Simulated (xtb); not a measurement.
C₂H₄N, charge +1, singlet, at a GFN2-xTB geometry of the parent state (a state made from the parent by changing its charge); xtb with GFN2-xTB.

The xtb input:
```
$ xtb mol.xyz --gfn 2 --chrg 1 --uhf 0 --json

# file mol.xyz
7

C     -0.16079522    -0.43123962     0.82496890
N     -0.04690199     0.84606507     0.03823031
C     -0.06119334    -0.43157791    -0.65959021
H      0.89857707     1.26186457     0.00389369
H     -0.96343833    -0.59326471    -1.26661453
H      0.87775281    -0.71036885     1.24431280
H      0.84735364    -0.70378134    -1.24147629
```

Output, abridged:

```
   ID    Z sym.   atoms
    1    6 C      1, 3
    2    7 N      2
    3    1 H      4-7

           -------------------------------------------------
          |                Calculation Setup                |
           -------------------------------------------------

           -------------------------------------------------
          |                 G F N 2 - x T B                 |
           -------------------------------------------------

          ...................................................
          :                      SETUP                      :
          :.................................................:
          :  # basis functions                  16          :
          :  # atomic orbitals                  16          :
          :  # shells                           10          :
          :  # electrons                        16          :
          :  max. iterations                   250          :
          :  Hamiltonian                  GFN2-xTB          :
          :  restarted?                      false          :
          :  GBSA solvation                  false          :
          :  PC potential                    false          :
          :  electronic temp.          300.0000000     K    :
          :  accuracy                    1.0000000          :
          :  -> integral cutoff          0.2500000E+02      :
          :  -> integral neglect         0.1000000E-07      :
          :  -> SCF convergence          0.1000000E-05 Eh   :
          :  -> wf. convergence          0.1000000E-03 e    :
          :  Broyden damping             0.4000000          :
          :  net charge                          1          :
          :  unpaired electrons                  0          :
          ...................................................

 iter      E             dE          RMSdq      gap      omega  full diag
   1     -8.4269011 -0.842690E+01  0.586E+00    1.03       0.0  T
   2     -8.3251287  0.101772E+00  0.806E+00    2.58       1.0  T
   3     -8.5782087 -0.253080E+00  0.512E+00    1.39       1.0  T
   4     -8.6343754 -0.561667E-01  0.308E+00    1.02       1.0  T
   5     -8.2955080  0.338867E+00  0.762E+00    0.62       1.0  T
   6     -8.6562230 -0.360715E+00  0.780E-01    0.57       1.0  T
   7     -8.6584731 -0.225009E-02  0.310E-01    0.56       1.0  T
   8     -8.6581282  0.344876E-03  0.285E-01    0.58       1.0  T
   9     -8.6585040 -0.375800E-03  0.105E-01    0.55       1.0  T
  10     -8.6584795  0.245345E-04  0.892E-02    0.54       1.0  T
  11     -8.6585190 -0.395099E-04  0.271E-02    0.54       1.4  T
  12     -8.6585211 -0.213609E-05  0.108E-02    0.53       3.5  T
  13     -8.6585216 -0.453607E-06  0.184E-03    0.53      20.6  T
  14     -8.6585216  0.472089E-08  0.157E-03    0.53      24.0  T
  15     -8.6585216 -0.131323E-07  0.266E-04    0.53     142.1  T
  16     -8.6585216 -0.551932E-10  0.117E-04    0.53     324.3  T

   *** convergence criteria satisfied after 16 iterations ***

         :::::::::::::::::::::::::::::::::::::::::::::::::::::
         ::                     SUMMARY                     ::
         :::::::::::::::::::::::::::::::::::::::::::::::::::::
         :: total energy              -8.567207866805 Eh    ::
         :: gradient norm              0.196220526845 Eh/a0 ::
         :: HOMO-LUMO gap              0.529420009204 eV    ::
         ::.................................................::
         :: SCC energy                -8.658521439671 Eh    ::
         :: -> isotropic ES            0.130915565273 Eh    ::
         :: -> anisotropic ES         -0.008724854657 Eh    ::
         :: -> anisotropic XC          0.011157387354 Eh    ::
         :: -> dispersion             -0.001601260615 Eh    ::
         :: repulsion energy           0.091313572866 Eh    ::
         :: add. restraining           0.000000000000 Eh    ::
         :: total charge               1.000000000000 e     ::
[...]
          |                Property Printout                |
           -------------------------------------------------

    * Orbital Energies and Occupations

         #    Occupation            Energy/Eh            Energy/eV
      -------------------------------------------------------------
         1        2.0000           -0.9694840             -26.3810
         2        2.0000           -0.8560004             -23.2930
         3        2.0000           -0.8551145             -23.2689
         4        2.0000           -0.8324068             -22.6509
         5        2.0000           -0.7660653             -20.8457
         6        2.0000           -0.7487200             -20.3737
         7        2.0000           -0.7415500             -20.1786
         8        1.9999           -0.6899571             -18.7747 (HOMO)
         9        0.0001           -0.6705013             -18.2453 (LUMO)
        10                         -0.3970062             -10.8031
        11                         -0.2652925              -7.2190
        12                         -0.2151452              -5.8544
        13                         -0.1587964              -4.3211
        14                         -0.1019947              -2.7754
        15                         -0.0205142              -0.5582
        16                          0.0003934               0.0107
      -------------------------------------------------------------
                  HL-Gap            0.0194558 Eh            0.5294 eV
             Fermi-level           -0.6802292 Eh          -18.5100 eV

     #   Z          covCN         q      C6AA      α(0)
     1   6 C        2.791     0.164    24.446     8.099
     2   7 N        2.669    -0.022    21.687     6.916
     3   6 C        3.729    -0.003    20.731     6.500
     4   1 H        0.859     0.276     0.788     1.391
     5   1 H        0.923     0.185     1.176     1.696
     6   1 H        0.910     0.245     0.896     1.481
     7   1 H        0.921     0.154     1.365     1.827

 Mol. C6AA /au·bohr⁶  :        331.752430
 Mol. C8AA /au·bohr⁸  :       7574.891846
 Mol. α(0) /au        :         27.910143

Wiberg/Mayer (AO) data.
largest (>0.10) Wiberg bond orders for each atom

 ---------------------------------------------------------------------------
     #   Z sym  total        # sym  WBO       # sym  WBO       # sym  WBO
 ---------------------------------------------------------------------------
     1   6 C    3.587 --     2 N    1.568     3 C    1.066     6 H    0.911
     2   7 N    3.453 --     1 C    1.568     3 C    0.940     4 H    0.877
     3   6 C    3.877 --     1 C    1.066     2 N    0.940     7 H    0.930
                             5 H    0.927
     4   1 H    0.924 --     2 N    0.877
     5   1 H    0.966 --     3 C    0.927
     6   1 H    0.940 --     1 C    0.911
     7   1 H    0.976 --     3 C    0.930
 ---------------------------------------------------------------------------

Topologies differ in total number of bonds
Writing topology from bond orders to xtbtopo.mol

molecular dipole:
                 x           y           z       tot (Debye)
 q only:        0.738      -0.250       0.032
   full:        0.786      -0.216       0.214       2.143
molecular quadrupole (traceless):
                xx          xy          yy          xz          yz          zz
 q only:       -0.619       1.000      -0.510       1.668      -0.009       1.129
  q+dip:        1.623       1.532      -2.580       1.033      -0.405       0.957
   full:        1.269       1.583      -2.205       0.726      -0.218       0.936

           -------------------------------------------------
          | TOTAL ENERGY               -8.567207866805 Eh   |
          | GRADIENT NORM               0.196220526845 Eh/α |
          | HOMO-LUMO GAP               0.529420009204 eV   |
           -------------------------------------------------

normal termination of xtb
```
